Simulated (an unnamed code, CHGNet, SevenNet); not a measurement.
## Cubic perovskite KNbO3 (cubic high-temperature phase): properties by level of theory

```json
[
 {"level (code)": "CHGNet 0.3.0 (CHGNet)", "elastic constant C11 (GPa)": "354", "elastic constant C44 (GPa)": "67.5", "polycrystal shear modulus (GPa)": "89.2"},
 {"level (code)": "SevenNet-0 (SevenNet)", "elastic constant C11 (GPa)": "371", "elastic constant C44 (GPa)": "79.4", "polycrystal shear modulus (GPa)": "(withheld)"},
 {"level (code)": "LDA (unnamed code)", "elastic constant C11 (GPa)": "453", "elastic constant C44 (GPa)": "95.6", "polycrystal shear modulus (GPa)": "125"},
 {"level (code)": "r²SCAN (unnamed code)", "elastic constant C11 (GPa)": "424", "elastic constant C44 (GPa)": "101", "polycrystal shear modulus (GPa)": "125"},
 {"level (code)": "PBE0 (unnamed code)", "elastic constant C11 (GPa)": "(withheld)", "elastic constant C44 (GPa)": "(withheld)", "polycrystal shear modulus (GPa)": "(withheld)"}
]
```

Task: What belongs in the gaps?

Result: 
- SevenNet-0 (SevenNet), polycrystal shear modulus (GPa): 103
- PBE0 (unnamed code), elastic constant C11 (GPa): 437
- PBE0 (unnamed code), elastic constant C44 (GPa): 106
- PBE0 (unnamed code), polycrystal shear modulus (GPa): 130

Caveats: the relaxation could not lower the start's symmetry, so the cell can be a saddle point above a distorted one (CHGNet 0.3.0, SevenNet-0, LDA, r²SCAN, PBE0). The unnamed code's density-functional and Hartree–Fock values are scalar-relativistic unless marked +SOC, with PAW data made under PBE.

Unless a cell is named, each level is at its own relaxed cell (CHGNet 0.3.0 13.36, SevenNet-0 13.36, LDA 12.36, r²SCAN 12.76, PBE0 12.61 Å³/atom).

Computed values are for the static lattice.
